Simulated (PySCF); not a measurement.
Compound: trifluoroethylene, C₂HF₃.
Structure used (PBE0-D3(BJ)/def2-SVP), in Å, numbered top down from 1:
```xyz
6
C2HF3 angstrom
F      0.991    1.461    0.147
C      0.672    0.175    0.067
C     -0.593   -0.214   -0.062
F     -1.622    0.589   -0.123
F     -0.942   -1.474   -0.141
H      1.495   -0.538    0.113
```

Level: CAM-B3LYP/def2-SVPD in PySCF, non-relativistic, on one gas-phase PBE0-D3(BJ)/def2-SVP geometry that isn't relaxed in the solvent. The solvent is an IEF-PCM continuum (cavity from Bondi-type radii × 1.2), and excitations are vertical TDDFT with non-equilibrium linear response and a frozen core. Only the electrostatic response of the medium enters.

Gas-phase singlets (H = HOMO, L = LUMO):

```json
{"state": "S1", "E (eV)": "6.694", "λ (nm)": "185", "f": "0.017", "leading configurations": "H→L 78%, H→L+2 11%"}
{"state": "S2", "E (eV)": "7.353", "λ (nm)": "169", "f": "0.006", "leading configurations": "H→L+2 63%, H→L 18%, H→L+3 10%"}
{"state": "S3", "E (eV)": "7.844", "λ (nm)": "158", "f": "0.350", "leading configurations": "H→L+1 96%"}
{"state": "S4", "E (eV)": "8.245", "λ (nm)": "150", "f": "0.000", "leading configurations": "H→L+3 80%, H→L+2 15%"}
{"state": "S5", "E (eV)": "9.376", "λ (nm)": "132", "f": "0.009", "leading configurations": "H→L+4 72%, H→L+8 12%"}
```

**Question.** How does the list change in chloroform (ε = 4.711)?

**Answer.** 
```tsv
state	E (eV)	λ (nm)	f	leading configurations	change by rank (eV)
S1	6.653	186	0.020	H→L 79%, H→L+2 12%	-0.041
S2	7.312	170	0.005	H→L+2 65%, H→L 17%	-0.041
S3	7.719	161	0.411	H→L+1 97%	-0.125
S4	8.388	148	0.001	H→L+3 83%, H→L+2 11%	+0.143
S5	9.306	133	0.007	H→L+4 69%, H→L+9 13%	-0.070
```

**Question.** Give the list for tetrahydrofuran (ε = 7.426), n² = 1.97.

**Answer.** 
```json
{"state": "S1", "E (eV)": "6.651", "λ (nm)": "186", "f": "0.019", "leading configurations": "H→L 79%, H→L+2 12%", "change by rank (eV)": "-0.043"}
{"state": "S2", "E (eV)": "7.309", "λ (nm)": "170", "f": "0.005", "leading configurations": "H→L+2 65%, H→L 18%", "change by rank (eV)": "-0.044"}
{"state": "S3", "E (eV)": "7.738", "λ (nm)": "160", "f": "0.407", "leading configurations": "H→L+1 97%", "change by rank (eV)": "-0.106"}
{"state": "S4", "E (eV)": "8.408", "λ (nm)": "147", "f": "0.002", "leading configurations": "H→L+3 84%, H→L+2 11%", "change by rank (eV)": "+0.163"}
{"state": "S5", "E (eV)": "9.298", "λ (nm)": "133", "f": "0.006", "leading configurations": "H→L+4 68%, H→L+9 13%", "change by rank (eV)": "-0.078"}
```

**Question.** The ground-state energy changes by -0.076 eV from gas to tetrahydrofuran. By how much does the total energy of gas-phase S1 change?

**Answer.** E(S1) = E(S0) + excitation energy, so it changes by -0.076 − 0.043 = -0.119 eV: it is lowered more than the ground state, which is what a red shift means. This is the vertical state, with the slow part of the continuum still set for S0.

**Question.** How do the frontier levels move from gas to tetrahydrofuran?

**Answer.** 
```csv
orbital,gas (eV),solvent (eV),change (eV)
LUMO+2,1.85,1.96,+0.11
LUMO+1,1.43,1.65,+0.22
LUMO,1.11,1.22,+0.11
HOMO,-9.13,-8.96,+0.17
HOMO-1,-13.12,-12.98,+0.14
HOMO-2,-14.41,-14.32,+0.09
HOMO-3,-14.98,-14.89,+0.09
```

The HOMO–LUMO gap goes from 10.24 to 10.19 eV. Rows go by rank; for LUMO+2 the atom shares or the degeneracy differ between the runs, so the row needn't follow one orbital.

Cost: 3 timed runs behind this (TDDFT CAM-B3LYP/def2-SVPD; inputs of 6 atoms) needed 6.1 to 14 s of wall time each, on one thread of Arm Neoverse V1 (where recorded). Some hosts were shared with other jobs, which can slow a run.
